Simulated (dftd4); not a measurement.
FLi, triplet, at the geometry of the source list (a higher spin typed on purpose: for a closed-shell molecule this is an excited state); dftd4 with D4 for b3lyp.

Here is a job for dftd4.
```
$ dftd4 mol.xyz --func b3lyp --charge 0 --json dftd4.json --noedisp --property

# file mol.xyz
2

Li    -0.40640000    -0.33510000    -0.54900000
F      0.40640000     0.33510000     0.54900000
```

Output, abridged:

```
                    ____  _____ _____     ____  _  _
      -------------|  _ \|  ___|_   _|---|  _ \| || |------------
     |             | | | | |_    | | ___ | | | | || |_           |
     |             | |_| |  _|   | ||___|| |_| |__   _|          |
     |             |____/|_|     |_|     |____/   |_|            |
     |             ===================================           |
     |            E. Caldeweyher, S. Ehlert & S. Grimme          |
     |          Mulliken Center for Theoretical Chemistry        |
     |                    University of Bonn                     |
      -----------------------------------------------------------

Rational (Becke-Johnson) damping: b3lyp-D4-ATM
---------------------
  s6         1.0000
  s8         2.0293
  s9         1.0000
  a1         0.4087
  a2         4.5381
 alp        16.0000
--------------------

Atomic data, radii in Ångström:
------------------------------------------------------
   Z          R(cov)      r4/r2   hardness         EN
------------------------------------------------------
   3 Li       1.6000     2.6564     0.1745     0.9800
   9 F        0.8533     1.2638     0.6693     3.9800
------------------------------------------------------

Atomic reference systems (in atomic units):
----------------------------------------------------------------------------
   Z        #      CN     q+Z       C6(AA)   #      CN     q+Z       C6(AA)
----------------------------------------------------------------------------
   3 Li     1  0.0000  3.0000    1258.4415   2  0.8020  3.3706      34.7439
            3  4.5570  3.5023       6.4750
   9 F      1  0.0000  9.0000       9.7374   2  0.7408  8.7523      11.7796
----------------------------------------------------------------------------

Atomic properties (in atomic units):
----------------------------------------------------------------------------
     #    Z              CN          q      C6(AA)        C8(AA)   alpha(0)
----------------------------------------------------------------------------
     1    3 Li       0.6037     0.6961     72.6433     5491.6309    30.9603
     2    9 F        0.6037    -0.6961     17.9618      307.3483     4.8875
----------------------------------------------------------------------------

Molecular properties (in atomic units):
----------------------------------------
 molecular C6                 129.4674
 molecular C8                7196.7089
----------------------------------------

Dispersion energy:      -4.1484416298543E-04 Eh

[Info] JSON dump of results written to 'dftd4.json'
```
